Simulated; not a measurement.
Program: an electronic-structure code.

The input (input.yaml):

```yaml
crystal:
  periodic: [false, false, false]
  atoms:
    - { symbol: S, position_ang: [-1.822761, -0.807494, 0.049802] }
    - { symbol: Si, position_ang: [0.000243, 0.014637, -0.007796] }
    - { symbol: S, position_ang: [1.805456, -0.563241, 0.632306] }
    - { symbol: H, position_ang: [0.017062, 1.356099, -0.674322] }
total_charge: -1
basis:
  gaussian: { orbitals: def2-TZVP }
hamiltonian:
  xc: b3lyp
  dispersion: d4
neb:
  order_check: false
  images: 0
  f_tol: 0.03
  max_iterations: 8
  final_atoms:
    - { symbol: S, position_ang: [-1.23862309, -0.11242162, -0.18401988] }
    - { symbol: Si, position_ang: [1.00559704, 0.34585831, 0.02214888] }
    - { symbol: S, position_ang: [1.77258039, -1.27057981, 0.97923148] }
    - { symbol: H, position_ang: [-1.53955433, 1.03714412, -0.81737048] }
  initial_path:
    images:
      - { positions_ang: [[-1.822761, -0.807494, 0.049802], [0.000243, 0.014637, -0.007796], [1.805456, -0.563241, 0.632306], [0.017062, 1.356099, -0.674322]] }
      - { positions_ang: [[-1.73655063, -0.64554868, -0.01053079], [0.13439411, 0.04925133, -0.01073081], [1.85885262, -0.65854222, 0.69412722], [-0.2566961, 1.25484057, -0.67287562]] }
      - { positions_ang: [[-1.65034027, -0.48360336, -0.07086358], [0.26854523, 0.08386567, -0.01366563], [1.91224925, -0.75384345, 0.75594845], [-0.5304542, 1.15358213, -0.67142923]] }
      - { positions_ang: [[-1.5641299, -0.32165804, -0.13119638], [0.40269634, 0.11848, -0.01660044], [1.96564587, -0.84914467, 0.81776967], [-0.80421231, 1.0523237, -0.66998285]] }
      - { positions_ang: [[-1.45562763, -0.25191256, -0.14880421], [0.60366324, 0.19427277, -0.003684], [1.90129071, -0.98962305, 0.87159027], [-1.04932631, 1.04726384, -0.71911206]] }
      - { positions_ang: [[-1.34712536, -0.18216709, -0.16641205], [0.80463014, 0.27006554, 0.00923244], [1.83693555, -1.13010143, 0.92541088], [-1.29444032, 1.04220398, -0.76824127]] }
      - { positions_ang: [[-1.23862309, -0.11242162, -0.18401988], [1.00559704, 0.34585831, 0.02214888], [1.77258039, -1.27057981, 0.97923148], [-1.53955433, 1.03714412, -0.81737048]] }
```

Launched with:

```bash
$ dft run input.yaml --threads 2 --pin off --max-ram 3072MiB --backend cpu --events-out ev --progress --plain --runs-dir out
```

**Question.** Does this input run?

**Answer.** The program refused the input.

```
Error: 2 input errors — fix all and re-run
  1. invalid value for `neb.images`: must be ≥ 1; got 0
  2. invalid value for `neb.initial_path`: its number of entries is 7 where neb.images is 0 — a listed band holds both endpoints and every movable image in path order, neb.images + 2 = 2 entries, and is never re-spaced: set neb.images to 5, or list 2 entries
```

The B3LYP-D4/def2-TZVP path search behind this (4 atoms in its input) lasted 0.02 s of wall time on 2 threads of Arm Neoverse V2. The host was shared with other jobs. The program was a development build.
